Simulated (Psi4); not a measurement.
**doublet C2H5F−: levels of theory compared**

Wanted: a comparison of 4 runs (UHF/STO-3G, UHF/3-21G, UB3LYP/6-31G*, UHSE06/aug-cc-pVDZ) of doublet C2H5F−. 

The results are computed with Psi4 1.11.

### 1 The system as given

The species is C2H5F− (8 atoms), meant as a doublet with charge -1. SMILES of the parent species: `CCF`. The shape is that of a PBE0-D4/def2-TZVP optimisation. That shape belongs to the parent species and isn't relaxed for this state.

Bond lengths: C1–C2 1.504 Å, C2–F3 1.386 Å, C1–H4 1.093 Å, C1–H5 1.092 Å, C1–H6 1.091 Å, C2–H7 1.094 Å, C2–H8 1.094 Å. Some angles: C1–C2–F3 110.1°, C1–C2–H7 111.6°, C1–C2–H8 111.6°, F3–C2–H7 107.4°, F3–C2–H8 107.4°, C2–C1–H4 109.9°, C2–C1–H5 110.8°, C2–C1–H6 110.8°, H7–C2–H8 108.6°, H4–C1–H5 108.4°.

### 2 Energy and gradient at UHF/STO-3G (run 1)

c2h5f.in reads:

```
memory 1.6 GB

molecule {
  -1 2
  C     -0.431700     0.566900    -0.264600
  C      0.378400    -0.599100     0.230500
  F      1.663300    -0.186400     0.546500
  H     -1.443900     0.237400    -0.512600
  H      0.018600     0.998500    -1.160400
  H     -0.500300     1.343000     0.499800
  H      0.464000    -1.381500    -0.529800
  H     -0.056300    -1.036000     1.134800
  symmetry c1
}

set {
  reference     uhf
  puream        true
  e_convergence 1e-09
  d_convergence 1e-08
  scf_type      pk
  maxiter       100
}

e_tot, wfn = gradient("hf/STO-3G", return_wfn=True)
```

Command:

```console
$ psi4 -i c2h5f.in -o c2h5f.out -n 1
```

c2h5f.out:

```text
[...]
  Running in c1 symmetry.
[...]
  Nuclear repulsion =   79.415969119109718
[...]
  Multiplicity = 2
[...]
  Nalpha       = 14
  Nbeta        = 13
[...]
    Number of basis functions: 20
[...]
   @UHF iter   1:  -175.17374143809900   -1.77486e+00   1.07388e-02 ADIIS/DIIS
[...]
   @UHF iter  16:  -175.22824973339257   -2.55795e-13   5.95718e-09 DIIS
[...]
   @S^2 Observed:                7.629795212E-01
[...]
  @UHF Final Energy:  -175.22824973339257
   => Energetics <=
    Nuclear Repulsion Energy =             79.4159691191097181
    One-Electron Energy =                -410.1125749965356135
    Two-Electron Energy =                 155.4683561440333222
    Total Energy =                       -175.2282497333925733
  UHF NO Occupations:
  HONO-2 :   12  A 1.9993358
  HONO-1 :   13  A 1.9953087
[...]
 Multipole Moments:
 ------------------------------------------------------------------------------------
     Multipole            Electronic (a.u.)      Nuclear  (a.u.)        Total (a.u.)
 ------------------------------------------------------------------------------------
 L = 1.  Multiply by 2.5417464519 to convert [e a0] to [Debye]
 Dipole X            :          5.2337274           -5.2858605           -0.0521331
 Dipole Y            :         -0.2734427            0.6205919            0.3471492
 Dipole Z            :          1.6925576           -1.7809000           -0.0883424
 Magnitude           :                                                    0.3619873
[...]
  -Total Gradient:
     Atom            X                  Y                   Z
    ------   -----------------  -----------------  -----------------
       1       -0.052752617795     0.028881220810    -0.022402046532
       2        0.388266640421     0.099182164407     0.100757084106
       3       -0.365008735507    -0.099617929242    -0.093431844974
       4        0.041867609869    -0.014593452866     0.016112790235
       5        0.010697622155    -0.007819136152     0.007832491955
       6        0.012266286934    -0.008894405266     0.002759257455
       7       -0.022447812364     0.004608931072     0.009517420901
       8       -0.012888993712    -0.001747392762    -0.021145153145
[...]
```

Wall time 1.3 s (1 thread of Intel Xeon 6975P-C (Granite Rapids), shared host); peak memory 0.18 GiB.

### 3 A single-point energy at UHF/3-21G (run 2)

job.py reads:

```python
import psi4

psi4.set_memory(1600000000)
psi4.set_num_threads(1)
psi4.set_output_file('output.dat', False)

geom = psi4.geometry("""
-1 2
C     -0.431700     0.566900    -0.264600
C      0.378400    -0.599100     0.230500
F      1.663300    -0.186400     0.546500
H     -1.443900     0.237400    -0.512600
H      0.018600     0.998500    -1.160400
H     -0.500300     1.343000     0.499800
H      0.464000    -1.381500    -0.529800
H     -0.056300    -1.036000     1.134800
symmetry c1
no_reorient
no_com
""")

psi4.set_options({
    'basis': '3-21G',
    'reference': 'uhf',
    'puream': True,
    'e_convergence': 1e-09,
    'd_convergence': 1e-08,
    'scf_type': 'pk',
    'maxiter': 100,
})

E = psi4.energy("scf", molecule=geom)
print(f'total energy {E:.8f} hartree = {E * 27.211386:.5f} eV')
```

Command:

```console
$ python job.py
```

output.dat:

```text
[...]
  Running in c1 symmetry.
[...]
  Nuclear repulsion =   79.415969119109732
[...]
  Multiplicity = 2
[...]
  Nalpha       = 14
  Nbeta        = 13
[...]
    Number of basis functions: 37
[...]
   @UHF iter   1:  -176.73192924000952   -3.52006e-01   1.11990e-02 ADIIS/DIIS
[...]
   @UHF iter  23:  -176.84783804298684   -1.76215e-12   9.46552e-09 DIIS
[...]
   @S^2 Observed:                7.573761502E-01
[...]
    Orbital Energies [Eh]
    ---------------------
    Alpha Occupied:
       1A    -25.880891     2A    -10.962879     3A    -10.928357
       4A     -1.324241     5A     -0.795354     6A     -0.618571
       7A     -0.444380     8A     -0.443804     9A     -0.399966
      10A     -0.337426    11A     -0.313832    12A     -0.258409
      13A     -0.231251    14A      0.245667
    Alpha Virtual:
      15A      0.490305    16A      0.523813    17A      0.527583
      18A      0.583971    19A      0.633736    20A      0.671291
      21A      1.139742    22A      1.189242    23A      1.201537
      24A      1.269365    25A      1.299271    26A      1.365065
[...]
  @UHF Final Energy:  -176.84783804298684
   => Energetics <=
    Nuclear Repulsion Energy =             79.4159691191097323
    One-Electron Energy =                -407.0218789131645281
    Two-Electron Energy =                 150.7580717510679733
    Total Energy =                       -176.8478380429868366
  UHF NO Occupations:
  HONO-2 :   12  A 1.9990644
  HONO-1 :   13  A 1.9981120
[...]
 Multipole Moments:
 ------------------------------------------------------------------------------------
     Multipole            Electronic (a.u.)      Nuclear  (a.u.)        Total (a.u.)
 ------------------------------------------------------------------------------------
 L = 1.  Multiply by 2.5417464519 to convert [e a0] to [Debye]
 Dipole X            :        -25.4359654           24.8158835           -0.6200819
 Dipole Y            :          4.0500760           -3.2302978            0.8197781
 Dipole Z            :         -8.1755681            7.8342376           -0.3413305
 Magnitude           :                                                    1.0830717
[...]
```

On the terminal:

```text
total energy -176.84783804 hartree = -4812.27478 eV
```

Run time: 1.5 s. Hardware: 1 thread of Intel Xeon 6975P-C (Granite Rapids), shared host; peak memory 0.18 GiB.

Run 3 isn't shown in full; the table further down has it.

### 4 Energy and gradient at UHSE06/aug-cc-pVDZ (run 4)

c2h5f.xyz reads:

```xyz
8
C2H5F
C     -0.431700     0.566900    -0.264600
C      0.378400    -0.599100     0.230500
F      1.663300    -0.186400     0.546500
H     -1.443900     0.237400    -0.512600
H      0.018600     0.998500    -1.160400
H     -0.500300     1.343000     0.499800
H      0.464000    -1.381500    -0.529800
H     -0.056300    -1.036000     1.134800
```

c2h5f_ase.py reads:

```python
import numpy as np
from ase.calculators.psi4 import Psi4
from ase.io import read

a = read('c2h5f.xyz')
calc = Psi4(atoms=a, method='hse06', basis='aug-cc-pVDZ', memory='1600MB', num_threads=1, charge=-1, multiplicity=2, label='c2h5f', reference='uks')
calc.psi4.set_options({'puream': True, 'e_convergence': 1e-09, 'd_convergence': 1e-08, 'scf_type': 'pk', 'dft_radial_points': 99, 'dft_spherical_points': 590, 'maxiter': 100})
a.calc = calc

forces = a.get_forces()
print(f'energy: {a.get_potential_energy():.6f} eV')
print('forces / eV A^-1')
print(np.round(forces, 5))
```

Command:

```console
$ python c2h5f_ase.py
```

c2h5f.dat:

```text
[...]
  Running in c1 symmetry.
[...]
  Nuclear repulsion =   79.415969119109718
[...]
  Multiplicity = 2
[...]
  Nalpha       = 14
  Nbeta        = 13
[...]
    Number of basis functions: 114
[...]
   @UKS iter   1:  -178.19495508918411    1.47364e-01   8.63084e-03 DIIS/ADIIS
[...]
   @UKS iter  15:  -178.88069508683040    7.87281e-12   4.39620e-09 DIIS
[...]
   @S^2 Observed:                7.500539191E-01
[...]
  @UKS Final Energy:  -178.88069508683040
   => Energetics <=
    Nuclear Repulsion Energy =             79.4159691191097181
    One-Electron Energy =                -405.5824230553736243
    Two-Electron Energy =                 165.2128945295139886
    DFT Exchange-Correlation Energy =     -17.9271356800804824
    Empirical Dispersion Energy =           0.0000000000000000
    VV10 Nonlocal Energy =                  0.0000000000000000
    Total Energy =                       -178.8806950868304000
[...]
 Multipole Moments:
 ------------------------------------------------------------------------------------
     Multipole            Electronic (a.u.)      Nuclear  (a.u.)        Total (a.u.)
 ------------------------------------------------------------------------------------
 L = 1.  Multiply by 2.5417464519 to convert [e a0] to [Debye]
 Dipole X            :          7.6688239           -5.2858605            2.3829635
 Dipole Y            :         -0.1310316            0.6205919            0.4895603
 Dipole Z            :          2.4241632           -1.7809000            0.6432632
 Magnitude           :                                                    2.5163410
[...]
  -Total Gradient:
     Atom            X                  Y                   Z
    ------   -----------------  -----------------  -----------------
       1       -0.003037462091     0.001747675540    -0.001255608205
       2        0.011631329443     0.000177554292     0.003559703239
       3       -0.014398336793    -0.003658286786    -0.003736226229
       4        0.004870780771     0.001775619556     0.001153496183
       5       -0.001563515181    -0.001698926987     0.004774343597
       6        0.001127222089    -0.003514590708    -0.003871828992
       7       -0.000283541209     0.003250125157     0.002843808817
       8        0.001683041729     0.001939978954    -0.003462429312
[...]
```

The script printed:

```text
energy: -4867.591646 eV
forces / eV A^-1
[[ 0.15619 -0.08987  0.06457]
 [-0.59811 -0.00913 -0.18305]
 [ 0.74039  0.18812  0.19212]
 [-0.25047 -0.09131 -0.05932]
 [ 0.0804   0.08736 -0.24551]
 [-0.05796  0.18073  0.1991 ]
 [ 0.01458 -0.16713 -0.14623]
 [-0.08655 -0.09976  0.17805]]
```

Run time: 81 s. Hardware: 1 thread of Intel Xeon 6975P-C (Granite Rapids), shared host; peak memory 0.86 GiB.

### 5 Overview of the runs

```
run                                level      task  Cartesian functions  energy (Eh)  HOMO energy (eV)  LUMO energy (eV)   ⟨S²⟩  wall time
  1                           UHF/STO-3G  gradient                   no  -175.228250             13.02             25.32  0.763      1.3 s
  2                            UHF/3-21G    energy                   no  -176.847838              6.68             13.34  0.757      1.5 s
  3  UB3LYP/6-31G* (Cartesian functions)  gradient                  yes  -178.875828              7.04              8.85  0.751       18 s
  4                   UHSE06/aug-cc-pVDZ  gradient                   no  -178.880695              1.73              2.19  0.750       81 s
```

### 6 Outcome

| quantity | value |
| --- | --- |
| run 4: total energy | -178.88070 Eh |
| run 4: HOMO energy (highest over α and β) | 1.73 eV |
| run 4: LUMO energy (lowest over α and β) | 2.19 eV |
| run 4: ⟨S²⟩ | 0.750 |
| run 4: largest force on an atom | 0.788 eV/Å |

In words: Totals of different functionals can't be ranked against each other. In runs 1, 2, 3, 4 the HOMO lies above zero, so the outermost electron may be held by the basis alone. In run 1 the basis is minimal, so the values are rough. All runs together took 1.7 min, the longest 81 s.
